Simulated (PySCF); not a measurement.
# Ways to converge the SCF of SO2²⁺

Aim: find out which solver settings change the answer for SO2²⁺.

Method: each script names its method and basis; program: PySCF 2.14.0.

## (1) The starting structure

SO2²⁺: 3 atoms, charge 2, spin multiplicity 1.

Bond lengths: S1–O2 1.395 Å, S1–O3 1.395 Å. Angles: O2–S1–O3 180.0°.

## (2) The run that the others are compared with

The input, input.py:

```python
from pyscf import gto, scf

mol = gto.M(
    atom='S 0 0 0; O 0 0 1.3951; O 0 0 -1.3951',
    basis='6-31+g*',
    charge=2,
    spin=0,
    symmetry=True,
    verbose=4,
)
mf = scf.UHF(mol)
mf.kernel()
mf.analyze()
print('orbital energies (hartree):', [e[max(0, n-3):n+3].round(4) for e, n in zip(mf.mo_energy, mol.nelec)])
```

Run with:

```console
$ OMP_NUM_THREADS=1 python input.py
```

Its log is not repeated here.

It gives: E(SCF) = -545.943822 Eh, 12 cycles.

The dipole of an ion depends on the origin.

## (3) Point-group symmetry off

Run 1 changes point-group symmetry: on → off.

input.py: that of step 2 with these lines changed.

```diff
@@ -7,3 +7,2 @@
     spin=0,
-    symmetry=True,
     verbose=4,
```

Run with:

```console
$ OMP_NUM_THREADS=1 python input.py
```

Output:

```text
PySCF version 2.14.0

[INPUT] verbose = 4
[INPUT] num. atoms = 3
[INPUT] num. electrons = 30
[INPUT] charge = 2
[INPUT] spin (= nelec alpha-beta = 2S) = 0
[INPUT] symmetry False subgroup None
[INPUT] Mole.unit = angstrom
[INPUT] Symbol           X                Y                Z      unit          X                Y                Z       unit  Magmom
[INPUT]  1 S      0.000000000000   0.000000000000   0.000000000000 AA    0.000000000000   0.000000000000   0.000000000000 Bohr   0.0
[INPUT]  2 O      0.000000000000   0.000000000000   1.395100000000 AA    0.000000000000   0.000000000000   2.636356916381 Bohr   0.0
[INPUT]  3 O      0.000000000000   0.000000000000  -1.395100000000 AA    0.000000000000   0.000000000000  -2.636356916381 Bohr   0.0

nuclear repulsion = 109.241657762856
number of shells = 26
number of NR pGTOs = 117
number of NR cGTOs = 58
basis = 6-31+g*
ecp = {}

******** <class 'pyscf.scf.uhf.UHF'> ********
method = UHF
initial guess = minao
damping factor = 0
level_shift factor = 0
DIIS = <class 'pyscf.scf.diis.CDIIS'>
diis_start_cycle = 1
diis_space = 8
diis_damp = 0
SCF conv_tol = 1e-09
SCF conv_tol_grad = None
SCF max_cycles = 50
direct_scf = True
direct_scf_tol = 1e-13
number electrons alpha = 15  beta = 15
Set gradient conv threshold to 3.16228e-05
init E= -548.589490940002
[... the frontier-level lines of each cycle are left out ...]
cycle= 1 E= -545.644176454068  delta_E= 2.95  |g|= 0.741  |ddm|= 1.81
cycle= 2 E= -545.882923512386  delta_E= -0.239  |g|= 0.374  |ddm|= 1.17
cycle= 3 E= -545.93369614996  delta_E= -0.0508  |g|= 0.169  |ddm|= 0.453
cycle= 4 E= -545.943658176576  delta_E= -0.00996  |g|= 0.0146  |ddm|= 0.113
cycle= 5 E= -545.943808598518  delta_E= -0.00015  |g|= 0.00341  |ddm|= 0.0263
cycle= 6 E= -545.943817284194  delta_E= -8.69e-06  |g|= 0.000852  |ddm|= 0.00651
cycle= 7 E= -545.943818964465  delta_E= -1.68e-06  |g|= 0.000589  |ddm|= 0.00229
cycle= 8 E= -545.943820602688  delta_E= -1.64e-06  |g|= 0.000372  |ddm|= 0.00315
cycle= 9 E= -545.943821485364  delta_E= -8.83e-07  |g|= 0.000209  |ddm|= 0.00254
cycle= 10 E= -545.943821812641  delta_E= -3.27e-07  |g|= 6.01e-05  |ddm|= 0.0021
cycle= 11 E= -545.943821827448  delta_E= -1.48e-08  |g|= 1.63e-05  |ddm|= 0.000386
cycle= 12 E= -545.943821828149  delta_E= -7.01e-10  |g|= 4.08e-06  |ddm|= 7.34e-05
Extra cycle  E= -545.943821828164  delta_E= -1.5e-11  |g|= 2.66e-06  |ddm|= 7.73e-06
converged SCF energy = -545.943821828164  <S^2> = 1.064393e-11  2S+1 = 1
**** SCF Summaries ****
Total Energy =                        -545.943821828163777
Nuclear Repulsion Energy =             109.241657762855738
One-electron Energy =                 -948.268899403329783
Two-electron Energy =                  293.083419812310240
Two-electron Coulomb Energy =          333.727210118182086
DFT Exchange-Correlation Energy =      -40.643790305871846
**** MO energy ****
                             alpha | beta                alpha | beta
MO #1   energy= -92.970888370701   | -92.9708883480994  occ= 1 | 1
MO #2   energy= -21.4132786936622  | -21.4132785328122  occ= 1 | 1
MO #3   energy= -21.4132269514987  | -21.4132267907576  occ= 1 | 1
MO #4   energy= -9.94870459656237  | -9.94870452887709  occ= 1 | 1
MO #5   energy= -7.63223478387204  | -7.63223473244963  occ= 1 | 1
MO #6   energy= -7.63193494419705  | -7.63193499714646  occ= 1 | 1
MO #7   energy= -7.63193494419702  | -7.63193499714643  occ= 1 | 1
MO #8   energy= -2.22837042490379  | -2.22837011390281  occ= 1 | 1
MO #9   energy= -2.14546584456459  | -2.14546538933779  occ= 1 | 1
MO #10  energy= -1.50898875790506  | -1.50898907863317  occ= 1 | 1
MO #11  energy= -1.35655912763105  | -1.35655881667017  occ= 1 | 1
MO #12  energy= -1.35655912763104  | -1.35655881667016  occ= 1 | 1
MO #13  energy= -1.34414296872574  | -1.34414409137144  occ= 1 | 1
MO #14  energy= -1.23437161619046  | -1.23437078900426  occ= 1 | 1
MO #15  energy= -1.23437161619045  | -1.23437078900426  occ= 1 | 1
MO #16  energy= -0.684007707769343 | -0.684007849014795 occ= 0 | 0
MO #17  energy= -0.608460338376481 | -0.608459968075457 occ= 0 | 0
MO #18  energy= -0.608460338376473 | -0.608459968075451 occ= 0 | 0
MO #19  energy= -0.29183497397826  | -0.291835009516996 occ= 0 | 0
MO #20  energy= -0.25263363125968  | -0.252633640504022 occ= 0 | 0
MO #21  energy= -0.252633631259674 | -0.252633640504018 occ= 0 | 0
MO #22  energy= -0.239345216965971 | -0.239345215710062 occ= 0 | 0
MO #23  energy= -0.142170209552353 | -0.142170210163235 occ= 0 | 0
MO #24  energy= -0.130186040140598 | -0.130185992138099 occ= 0 | 0
MO #25  energy= -0.13018604014059  | -0.130185992138096 occ= 0 | 0
MO #26  energy= -0.0847123794048832 | -0.0847124017637464 occ= 0 | 0
MO #27  energy= -0.0386065130052937 | -0.038606486345633 occ= 0 | 0
MO #28  energy= -0.0386065130052614 | -0.0386064863456042 occ= 0 | 0
MO #29  energy= -0.0381863577355554 | -0.0381864406123216 occ= 0 | 0
MO #30  energy= -0.0197351761826217 | -0.0197351158764691 occ= 0 | 0
MO #31  energy= 0.0972691369672513 | 0.097269110514008  occ= 0 | 0
MO #32  energy= 0.0972691369672757 | 0.0972691105140235 occ= 0 | 0
MO #33  energy= 0.15496596813401   | 0.154965930796731  occ= 0 | 0
MO #34  energy= 0.176135720752636  | 0.176135573256645  occ= 0 | 0
MO #35  energy= 0.176135720752639  | 0.176135573256648  occ= 0 | 0
MO #36  energy= 0.253205847313117  | 0.253205827844528  occ= 0 | 0
MO #37  energy= 0.253205847313119  | 0.253205827844532  occ= 0 | 0
MO #38  energy= 0.266910674325756  | 0.266910720412948  occ= 0 | 0
MO #39  energy= 0.321318267291463  | 0.321318278727055  occ= 0 | 0
MO #40  energy= 0.675074272628809  | 0.675074201787264  occ= 0 | 0
MO #41  energy= 0.826053746799554  | 0.826053984979871  occ= 0 | 0
MO #42  energy= 0.82605374679956   | 0.826053984979881  occ= 0 | 0
MO #43  energy= 0.904351599988856  | 0.904351880197423  occ= 0 | 0
MO #44  energy= 0.904351599988878  | 0.90435188019744   occ= 0 | 0
MO #45  energy= 1.0190571500247    | 1.01905689090894   occ= 0 | 0
MO #46  energy= 1.14178371572177   | 1.14178339134375   occ= 0 | 0
MO #47  energy= 1.27487372702268   | 1.27487394511748   occ= 0 | 0
MO #48  energy= 1.36738032173258   | 1.36738051753071   occ= 0 | 0
MO #49  energy= 1.36738032173258   | 1.36738051753072   occ= 0 | 0
MO #50  energy= 1.42991064572223   | 1.42991086101274   occ= 0 | 0
MO #51  energy= 1.42991064572223   | 1.42991086101274   occ= 0 | 0
MO #52  energy= 1.49989238416946   | 1.49989237290603   occ= 0 | 0
MO #53  energy= 1.50415966701007   | 1.50415958827741   occ= 0 | 0
MO #54  energy= 1.50415966701008   | 1.50415958827742   occ= 0 | 0
MO #55  energy= 1.93195151046991   | 1.93195147184093   occ= 0 | 0
MO #56  energy= 1.93195151046992   | 1.93195147184094   occ= 0 | 0
MO #57  energy= 2.54801633403312   | 2.5480162580687    occ= 0 | 0
MO #58  energy= 2.74710651015794   | 2.74710652972971   occ= 0 | 0

To work with the spin densities directly, `use mulliken_meta_spin()` only printing them here.

 ** Mulliken spin pop alpha/beta on meta-lowdin orthogonal AOs **
 ** Mulliken Spin Density (per AO)  **
spin_pop of  0 S 1s        0.00000
spin_pop of  0 S 2s        0.00000
spin_pop of  0 S 3s        0.00000
spin_pop of  0 S 4s        0.00000
spin_pop of  0 S 5s       -0.00000
spin_pop of  0 S 2px      -0.00000
spin_pop of  0 S 2py      -0.00000
spin_pop of  0 S 2pz       0.00000
spin_pop of  0 S 3px      -0.00000
spin_pop of  0 S 3py      -0.00000
spin_pop of  0 S 3pz      -0.00000
spin_pop of  0 S 4px      -0.00000
spin_pop of  0 S 4py      -0.00000
spin_pop of  0 S 4pz       0.00000
spin_pop of  0 S 5px       0.00000
spin_pop of  0 S 5py       0.00000
spin_pop of  0 S 5pz       0.00000
spin_pop of  0 S 3dxy     -0.00000
spin_pop of  0 S 3dyz     -0.00000
spin_pop of  0 S 3dz^2    -0.00000
spin_pop of  0 S 3dxz     -0.00000
spin_pop of  0 S 3dx2-y2   -0.00000
spin_pop of  1 O 1s       -0.00000
spin_pop of  1 O 2s        0.00000
spin_pop of  1 O 3s        0.00000
spin_pop of  1 O 4s       -0.00000
spin_pop of  1 O 2px       0.00000
spin_pop of  1 O 2py       0.00000
spin_pop of  1 O 2pz      -0.00000
spin_pop of  1 O 3px       0.00000
spin_pop of  1 O 3py       0.00000
spin_pop of  1 O 3pz      -0.00000
spin_pop of  1 O 4px      -0.00000
spin_pop of  1 O 4py      -0.00000
spin_pop of  1 O 4pz      -0.00000
spin_pop of  1 O 3dxy     -0.00000
spin_pop of  1 O 3dyz     -0.00000
spin_pop of  1 O 3dz^2     0.00000
spin_pop of  1 O 3dxz     -0.00000
spin_pop of  1 O 3dx2-y2    0.00000
spin_pop of  2 O 1s       -0.00000
spin_pop of  2 O 2s        0.00000
spin_pop of  2 O 3s        0.00000
spin_pop of  2 O 4s       -0.00000
spin_pop of  2 O 2px       0.00000
spin_pop of  2 O 2py       0.00000
spin_pop of  2 O 2pz      -0.00000
spin_pop of  2 O 3px       0.00000
spin_pop of  2 O 3py       0.00000
spin_pop of  2 O 3pz      -0.00000
spin_pop of  2 O 4px      -0.00000
spin_pop of  2 O 4py      -0.00000
spin_pop of  2 O 4pz      -0.00000
spin_pop of  2 O 3dxy      0.00000
spin_pop of  2 O 3dyz     -0.00000
spin_pop of  2 O 3dz^2     0.00000
spin_pop of  2 O 3dxz     -0.00000
spin_pop of  2 O 3dx2-y2    0.00000
 ** Mulliken Spin Density (per atom)  **
spin density of  0 S =     -0.00000
spin density of  1 O =      0.00000
spin density of  2 O =      0.00000
 ** Mulliken pop alpha/beta on meta-lowdin orthogonal AOs **
 ** Mulliken pop       alpha | beta **
pop of  0 S 1s        1.00000 | 1.00000
pop of  0 S 2s        0.99999 | 0.99999
pop of  0 S 3s        0.52493 | 0.52492
pop of  0 S 4s        0.01117 | 0.01117
pop of  0 S 5s        0.00045 | 0.00045
pop of  0 S 2px       0.99999 | 0.99999
pop of  0 S 2py       0.99999 | 0.99999
pop of  0 S 2pz       0.99999 | 0.99999
pop of  0 S 3px       0.38414 | 0.38414
pop of  0 S 3py       0.38414 | 0.38414
pop of  0 S 3pz       0.39509 | 0.39509
pop of  0 S 4px       0.01463 | 0.01463
pop of  0 S 4py       0.01463 | 0.01463
pop of  0 S 4pz       0.01938 | 0.01938
pop of  0 S 5px       0.00060 | 0.00060
pop of  0 S 5py       0.00060 | 0.00060
pop of  0 S 5pz       0.00582 | 0.00582
pop of  0 S 3dxy      0.00000 | 0.00000
pop of  0 S 3dyz      0.03161 | 0.03161
pop of  0 S 3dz^2     0.00642 | 0.00642
pop of  0 S 3dxz      0.03161 | 0.03161
pop of  0 S 3dx2-y2    0.00000 | 0.00000
pop of  1 O 1s        1.00000 | 1.00000
pop of  1 O 2s        0.90100 | 0.90100
pop of  1 O 3s        0.00266 | 0.00266
pop of  1 O 4s        0.00078 | 0.00078
pop of  1 O 2px       0.76756 | 0.76756
pop of  1 O 2py       0.76756 | 0.76756
pop of  1 O 2pz       0.60181 | 0.60181
pop of  1 O 3px       0.00558 | 0.00558
pop of  1 O 3py       0.00558 | 0.00558
pop of  1 O 3pz       0.00402 | 0.00402
pop of  1 O 4px       0.00353 | 0.00353
pop of  1 O 4py       0.00353 | 0.00353
pop of  1 O 4pz       0.00091 | 0.00091
pop of  1 O 3dxy      0.00000 | 0.00000
pop of  1 O 3dyz      0.00785 | 0.00785
pop of  1 O 3dz^2     0.00722 | 0.00722
pop of  1 O 3dxz      0.00785 | 0.00785
pop of  1 O 3dx2-y2    0.00000 | 0.00000
pop of  2 O 1s        1.00000 | 1.00000
pop of  2 O 2s        0.90100 | 0.90100
pop of  2 O 3s        0.00266 | 0.00266
pop of  2 O 4s        0.00078 | 0.00078
pop of  2 O 2px       0.76756 | 0.76756
pop of  2 O 2py       0.76756 | 0.76756
pop of  2 O 2pz       0.60181 | 0.60181
pop of  2 O 3px       0.00558 | 0.00558
pop of  2 O 3py       0.00558 | 0.00558
pop of  2 O 3pz       0.00402 | 0.00402
pop of  2 O 4px       0.00353 | 0.00353
pop of  2 O 4py       0.00353 | 0.00353
pop of  2 O 4pz       0.00091 | 0.00091
pop of  2 O 3dxy      0.00000 | 0.00000
pop of  2 O 3dyz      0.00785 | 0.00785
pop of  2 O 3dz^2     0.00722 | 0.00722
pop of  2 O 3dxz      0.00785 | 0.00785
pop of  2 O 3dx2-y2    0.00000 | 0.00000
In total            15.00000 | 15.00000
 ** Mulliken atomic charges   ( Nelec_alpha | Nelec_beta ) **
charge of  0S =      2.34966  (     6.82517      6.82517 )
charge of  1O =     -0.17483  (     4.08742      4.08741 )
charge of  2O =     -0.17483  (     4.08742      4.08741 )

WARN: System has nonzero charge 2; the dipole moment is origin-dependent.
Location of origin: [0. 0. 0.]

Dipole moment(X, Y, Z, Debye): -0.00000,  0.00000, -0.00000
orbital energies (hartree): [array([-1.3441, -1.2344, -1.2344, -0.684 , -0.6085, -0.6085]), array([-1.3441, -1.2344, -1.2344, -0.684 , -0.6085, -0.6085])]
```

It took 1.8 s on 1 thread of Arm Neoverse N1, shared host; peak memory 0.14 GiB.

Outcome: E(SCF) = -545.943822 Eh (no change), 12 cycles.

(Continued in part 2 of 4.)
